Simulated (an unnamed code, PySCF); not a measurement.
Molecule: difluoroborane, sum formula BHF2, charge 0, multiplicity 1. 
Structure (B3LYP-D3(BJ)/def2-TZVP (unnamed code) minimum search):
SMILES: FBF
```xyz
4

B     -0.0358     0.4575    -0.0086
F      1.1436    -0.1299     0.0131
F     -1.1094    -0.3065    -0.0048
H     -0.1284     1.6405    -0.0310
```
Charge 0, spin multiplicity 1.

Dipole moments at this geometry, in debye (magnitudes).

```csv
level,program,dipole (D)
SVWN5/def2-TZVPD,unnamed code,0.84
PBE/def2-TZVPD,unnamed code,0.81
BP86/def2-TZVPD,PySCF,0.81
M06-L/def2-TZVPD,PySCF,0.71
r2SCAN/def2-TZVPD,unnamed code,0.86
B97M-V/def2-TZVPD,unnamed code,0.82
PBE0/def2-TZVPD,unnamed code,(withheld)
BHLYP/def2-TZVPD,unnamed code,1.05
r2SCAN0/def2-TZVPD,unnamed code,0.96
PW6B95/def2-TZVPD,PySCF,0.94
MN15/def2-TZVPD,PySCF,0.90
CAM-B3LYP/def2-TZVPD,unnamed code,0.97
LC-wPBE/def2-TZVPD,unnamed code,0.95
CCSD(T)/aug-cc-pVDZ,unnamed code,(withheld)
```

Task: Some entries are withheld; supply them.

Result: 
- PBE0/def2-TZVPD, dipole (D): 0.93
- CCSD(T)/aug-cc-pVDZ, dipole (D): 0.94
